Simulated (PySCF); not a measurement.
**A workflow on H6Si2 (Si(SiH3)H3)**

We compute a saddle-point search (B97-1-D3(BJ)/ANO-RCC-VDZ), then a single-point energy, then a single-point energy (MP2/def2-mTZVP) of H6Si2 (Si(SiH3)H3). Input form: a Python script.

The results are computed with PySCF 2.14.0.

### Step 1. Starting point

H6Si2 has 8 atoms, charge 0, and is taken as a singlet. SMILES: `[H][Si]([H])([H])[SiH3]`. The run starts from this shape.

Bond lengths: Si1–Si2 2.306 Å, Si2–H3 1.466 Å, Si2–H4 1.466 Å, Si2–H5 1.466 Å, Si1–H6 1.466 Å, Si1–H7 1.465 Å, Si1–H8 1.466 Å. Some angles: Si1–Si2–H3 112.6°, Si1–Si2–H4 112.5°, Si1–Si2–H5 112.6°, Si2–Si1–H6 112.4°, Si2–Si1–H7 112.6°, Si2–Si1–H8 112.4°, H3–Si2–H4 106.2°, H3–Si2–H5 106.2°, H4–Si2–H5 106.2°, H6–Si1–H7 106.3°.

### Step 2. A saddle-point search at B97-1-D3(BJ)/ANO-RCC-VDZ (sfX2C, density fitting, max memory mb 1860) (run 1)

job.py reads:

```python
from pyscf import gto, dft
from pyscf.geomopt.geometric_solver import kernel as optimise

mol = gto.M(
    atom='''
Si  -0.003820   0.008720  -1.153760
Si   0.003300  -0.007010   1.151760
H    0.787910   1.093190   1.720490
H    0.570390  -1.241800   1.702990
H   -1.342970   0.113550   1.719020
H   -0.027937  -1.342209  -1.721738
H    1.176192   0.670523  -1.715265
H   -1.169178   0.707457  -1.703472
''',
    max_memory=1860,
    charge=0,
    verbose=3,
    basis='ano-rcc-vdz',
)

ks = dft.RKS(mol)
ks.xc = 'b97-1'
ks = ks.x2c()
ks = ks.density_fit()
ks.disp = 'd3bj'
converged, mol_eq = optimise(ks, maxsteps=60, transition=True, hessian=True)
print('converged:', converged)
print(mol_eq.tostring())

ks.reset(mol_eq)
mol = mol_eq
ks.kernel()
e_final = ks.e_tot
print(f'total energy: {e_final:.8f} hartree')
```

Command:

```sh
OMP_NUM_THREADS=1 python job.py
```

Output:

```text
WARN: Even tempered Gaussians are generated as DF auxbasis for  Si H

converged SCF energy = -583.702073759061

WARN: DFTD3 does not support analytical Hessian, using finite difference

WARN: Mole.unit (angstrom) is changed to Bohr

[... 89 lines left out ...]
Free energy contributions calculated at @ 300.00 K:
[... 197 lines left out ...]
WARN: Even tempered Gaussians are generated as DF auxbasis for  Si H
[... 224 lines left out ...]
WARN: Even tempered Gaussians are generated as DF auxbasis for  Si H
[... 224 lines left out ...]
WARN: Even tempered Gaussians are generated as DF auxbasis for  Si H
[... 203 lines left out ...]
converged SCF energy = -583.706565847053
[... 224 lines left out ...]
converged SCF energy = -583.706577982249
[... 225 lines left out ...]
converged SCF energy = -583.706588130868
[... 213 lines left out ...]
Geometry optimization failed to converge in 60 iterations
converged: False
[... 6 lines left out ...]
WARN: Even tempered Gaussians are generated as DF auxbasis for  Si H

converged SCF energy = -583.706568828758
total energy: -583.70656883 hartree
```

It took 12 min on 1 thread of AMD EPYC (Zen 3), shared host; peak memory 0.62 GiB.

The run stopped without converging.

### Step 3. A single-point energy at B97-1-D3(BJ)/ANO-RCC-VDZ (sfX2C, density fitting, max memory mb 1860) (run 4)

calc.py reads:

```python
from pyscf import gto, dft

mol = gto.M(
    atom='''
Si  -0.003820   0.008720  -1.153760
Si   0.003300  -0.007010   1.151760
H    0.787910   1.093190   1.720490
H    0.570390  -1.241800   1.702990
H   -1.342970   0.113550   1.719020
H    1.349220  -0.009830  -1.716900
H   -0.663510   1.194270  -1.706010
H   -0.700510  -1.151100  -1.717600
''',
    basis='ano-rcc-vdz',
    max_memory=1860,
    verbose=3,
)

mf = dft.RKS(mol, xc='b97-1')
mf = mf.x2c()
mf = mf.density_fit()
mf.disp = 'd3bj'
mf.kernel()

etot = mf.e_tot
print('E = %.10f Eh' % etot)
```

Command:

```sh
OMP_NUM_THREADS=1 python calc.py
```

Output:

```text
WARN: Even tempered Gaussians are generated as DF auxbasis for  Si H

converged SCF energy = -583.702728401313
E = -583.7027284013 Eh
```

Run time: 12 s. Hardware: 1 thread of AMD EPYC (Zen 3), shared host; peak memory 0.24 GiB.

### Step 4. A single-point energy at MP2/def2-mTZVP (sfX2C, density fitting with cc-pvdz-jkfit, max memory mb 1860) (run 6)

job.py reads:

```python
# Si(SiH3)H3
from pyscf import gto, mp

molecule = gto.M(
    atom=[
    ('Si', (-0.003820, 0.008720, -1.153760)),
    ('Si', (0.003300, -0.007010, 1.151760)),
    ('H', (0.787910, 1.093190, 1.720490)),
    ('H', (0.570390, -1.241800, 1.702990)),
    ('H', (-1.342970, 0.113550, 1.719020)),
    ('H', (1.349220, -0.009830, -1.716900)),
    ('H', (-0.663510, 1.194270, -1.706010)),
    ('H', (-0.700510, -1.151100, -1.717600)),
],
    basis='def2-mtzvp',
    charge=0,
    max_memory=1860,
    spin=0,
    verbose=3,
)

myscf = molecule.RHF()
myscf = myscf.sfx2c1e()
myscf = myscf.density_fit(auxbasis='cc-pvdz-jkfit')
myscf.kernel()

pt = mp.MP2(myscf, frozen=10).run()
e_final = pt.e_tot
print('E = %.10f Eh' % e_final)
```

Command:

```sh
OMP_NUM_THREADS=1 python job.py
```

Output:

```text
converged SCF energy = -582.422922307094
E(DFRMP2) = -582.584270940649  E_corr = -0.161348633554455
E(SCS-DFRMP2) = -582.596184965918  E_corr = -0.173262658823552
E = -582.5842709406 Eh
```

Run time: 4.8 s. Hardware: 1 thread of AMD EPYC (Zen 3), shared host; peak memory 0.13 GiB.

### Step 5. Summary of results

| quantity | value |
| --- | --- |
| run 4, B97-1-D3(BJ)/ANO-RCC-VDZ: total energy | -583.70273 Eh |
| run 4, B97-1-D3(BJ)/ANO-RCC-VDZ: dipole moment | 0.01 D |
| run 4, B97-1-D3(BJ)/ANO-RCC-VDZ: HOMO energy | -8.63 eV |
| run 4, B97-1-D3(BJ)/ANO-RCC-VDZ: LUMO energy | 0.36 eV |
| run 4, B97-1-D3(BJ)/ANO-RCC-VDZ: HOMO–LUMO gap | 8.99 eV |
| run 4, B97-1-D3(BJ)/ANO-RCC-VDZ: dispersion energy | -25.33 kJ/mol |
| run 6, MP2/def2-mTZVP: total energy | -582.58427 Eh |
| run 6, MP2/def2-mTZVP: dipole moment (Hartree–Fock density) | 0.02 D |
| run 6, MP2/def2-mTZVP: HOMO energy (Hartree–Fock orbitals) | -11.46 eV |
| run 6, MP2/def2-mTZVP: LUMO energy (Hartree–Fock orbitals) | 3.36 eV |
| run 6, MP2/def2-mTZVP: HOMO–LUMO gap (Hartree–Fock orbitals) | 14.82 eV |
| run 6, MP2/def2-mTZVP: correlation energy (10 core orbitals frozen) | -161.3 mEh |
| run 1, B97-1-D3(BJ)/ANO-RCC-VDZ | no result (not converged) |

What this shows: Mulliken charges (run 4, B97-1-D3(BJ)/ANO-RCC-VDZ) run from -0.14 on H7 to +0.41 on Si1; they depend strongly on the basis. 1 of the 3 runs gave no usable result.
